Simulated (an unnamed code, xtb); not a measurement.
**Two isomers of C6H4**

Structure X: `C#CC#CC=C`, a singlet. Structure Y: `C#C/C=C\C#C`, a singlet. Both are isolated molecules in the gas phase, relaxed with B3LYP-D3(BJ)/def2-SVP.

X (Å):

```yaml
atoms:
  - { symbol: C, position_ang: [-3.4516, -0.7208, 0.0014] }
  - { symbol: C, position_ang: [-2.4779, -0.0573, 0.3134] }
  - { symbol: C, position_ang: [-1.3847, 0.6873, 0.6638] }
  - { symbol: C, position_ang: [-0.4060, 1.3486, 0.9834] }
  - { symbol: C, position_ang: [0.7247, 2.1349, 1.3259] }
  - { symbol: C, position_ang: [1.4925, 1.9349, 2.4128] }
  - { symbol: H, position_ang: [-4.3092, -1.3050, -0.2737] }
  - { symbol: H, position_ang: [0.9661, 2.9558, 0.6388] }
  - { symbol: H, position_ang: [1.2827, 1.1278, 3.1191] }
  - { symbol: H, position_ang: [2.3503, 2.5802, 2.6158] }
```

Y (Å):

```yaml
atoms:
  - { symbol: C, position_ang: [-2.3952, 1.0930, -0.4083] }
  - { symbol: C, position_ang: [-1.8852, 0.7865, 0.6511] }
  - { symbol: C, position_ang: [-1.3185, 0.4131, 1.8969] }
  - { symbol: C, position_ang: [-0.0566, 0.7095, 2.2997] }
  - { symbol: C, position_ang: [0.8920, 1.4389, 1.5374] }
  - { symbol: C, position_ang: [1.7233, 2.0609, 0.9062] }
  - { symbol: H, position_ang: [-2.8360, 1.3691, -1.3474] }
  - { symbol: H, position_ang: [-1.9573, -0.1583, 2.5788] }
  - { symbol: H, position_ang: [0.2646, 0.3637, 3.2879] }
  - { symbol: H, position_ang: [2.4503, 2.6116, 0.3399] }
```

Energies in hartree; the thermal terms are from B3LYP-D3(BJ)/def2-SVP harmonic frequencies (ideal gas, rigid rotor, one conformer each, 298.15 K, 1 atm) and include the zero-point energy:

|  | X | Y |
| --- | --- | --- |
| E, CCSD(T)/def2-SVP | −230.047383 | −230.040764 |
| E, MP2/def2-SVP | −229.976909 | −229.969011 |
| E, MP2/def2-TZVPP | −230.386880 | −230.380763 |
| zero-point energy | 0.071199 | 0.070939 |
| H(298 K) − E | 0.078446 | 0.078019 |
| G(298 K) − E | 0.041741 | 0.042051 |

Q: Correct the CCSD(T) difference for the basis set by the MP2 change, then work out ΔE, ΔE₀, ΔH and ΔG for X → Y in kcal/mol (1 Eh = 627.51 kcal/mol) and the equilibrium ratio [Y]/[X].

A: 1. Differences Y − X: CCSD(T) +0.006619, MP2 in the small set +0.007898, MP2 in the large set +0.006117 Eh.
2. ΔE = +0.006619 + (+0.006117 − (+0.007898)) = +0.004838 Eh = +3.04 kcal/mol.
3. ΔE₀ = ΔE + ΔZPE = +0.004838 + (−0.000260) Eh = +2.87 kcal/mol.
4. ΔH = ΔE + (−0.000427) Eh = +2.77 kcal/mol.
5. ΔG = ΔE + (+0.000310) Eh = +3.23 kcal/mol, so ΔS = (ΔH − ΔG)/T = −6.5 J/(mol K).
6. kT = 0.9442 mEh, so K = [Y]/[X] = exp(−ΔG/kT) = exp(−5.45) ≈ 0.0043.

Structure X is favoured at this temperature. An error of 1 kcal/mol in ΔG would change K by a factor of 5.4. Mirror images and further conformers aren't counted.

As drawn, both hold the same kinds of bond in the same numbers.

Other levels gave ΔE = +3.4 (GFN2-xTB); +5.2 (HF/STO-3G, GFN2-xTB geometries); +6.8 (r2SCAN-D4/def2-SVP, GFN2-xTB geometries); +5.9 (B3LYP-D3(BJ)/def2-SVP); +3.2 (HF/def2-SVP); +5.0 (MP2/def2-SVP); +4.2 (CCSD(T)/def2-SVP) kcal/mol. The correlated steps freeze 6 core orbitals. Programs: unnamed code, xtb 6.7.1.

Wall times with 10 atoms in the input: unnamed code (12 runs), 0.79 s to 4.5 min each. They ran on 2 threads of Intel Xeon at 2.5 GHz (Skylake/Cascade Lake). The hosts were shared, so the times are rough. The unnamed code was a development build.
